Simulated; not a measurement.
Two structures of C$_{2}$H$_{4}$Cl$_{2}$, closed shell, reached by relaxing down either side of one saddle point (PBE0-D4/def2-TZVP). Energies are electronic, without zero-point energy. Program: an electronic-structure code. Basis: def2-TZVPP and def2-QZVPP. Cores are frozen in the correlated methods. Extrapolation: Hartree–Fock as exp(−7.88 √X), correlation as X^−2.97. First:

```
8
angstrom
Cl -1.8462 -0.1625 0.9692
C -0.6047 0.2015 -0.2494
Cl -0.9134 -0.7162 -1.7398
H -0.7372 1.2488 -0.5091
C 0.7704 -0.0909 0.2839
H 0.9489 0.5022 1.1825
H 1.5177 0.1653 -0.4692
H 0.8645 -1.1482 0.5319
```

Second:

Cl1  (-1.461, -1.564, 1.915)
C2  (-0.112, 0.650, -0.750)
Cl3  (-0.749, -0.188, -2.105)
H4  (-0.668, 1.547, -0.503)
C5  (0.950, 0.244, -0.073)
H6  (1.301, 0.829, 0.769)
H7  (1.497, -0.651, -0.342)
H8  (-0.757, -0.867, 1.089)
(Å)

(1) Which bonds change from the first to the second?

(2) Give the saddle point's structure and its height above each. (Judge from chemistry; the value comes from the calculation.)

T1 diagnostic: at most 0.028. The T1 diagnostic is large here, which may signal multireference character or strong orbital relaxation, so CCSD(T) is less sure.

Results:

(1) C₂H₄Cl₂ (CC(Cl)Cl) → C₂H₃Cl (C=CCl) + HCl; bonds formed: Cl1–H8; bonds broken: Cl1–C2, C5–H8.

(2) Computed: 60.64 kcal/mol above the first and 43.40 kcal/mol above the second (CCSD(T) at an estimated basis limit (MP2 extrapolated from triple and quadruple zeta, plus CCSD(T) − MP2 in triple zeta)).
```json
{"atom": "Cl1", "x (Å)": "-1.6542", "y (Å)": "-0.9363", "z (Å)": "1.3039"}
{"atom": "C2", "x (Å)": "-0.3180", "y (Å)": "0.4378", "z (Å)": "-0.5470"}
{"atom": "Cl3", "x (Å)": "-0.7760", "y (Å)": "-0.2106", "z (Å)": "-2.0120"}
{"atom": "H4", "x (Å)": "-0.9547", "y (Å)": "1.2337", "z (Å)": "-0.1839"}
{"atom": "C5", "x (Å)": "0.8265", "y (Å)": "0.0120", "z (Å)": "0.1409"}
{"atom": "H6", "x (Å)": "1.2581", "y (Å)": "0.7469", "z (Å)": "0.8163"}
{"atom": "H7", "x (Å)": "1.5184", "y (Å)": "-0.6306", "z (Å)": "-0.3917"}
{"atom": "H8", "x (Å)": "0.0999", "y (Å)": "-0.6528", "z (Å)": "0.8735"}
```

For scale, one of the runs: CCSD(T)/def2-TZVPP, 202 basis functions, launched by `dft run in.yaml --threads 4 --pin off --events-out ev --progress --plain --max-ram 9574MiB`. The run took 48 s on 4 CPU threads of an Arm Neoverse V1 (shared host), with 2.5 GiB of host memory at its peak.
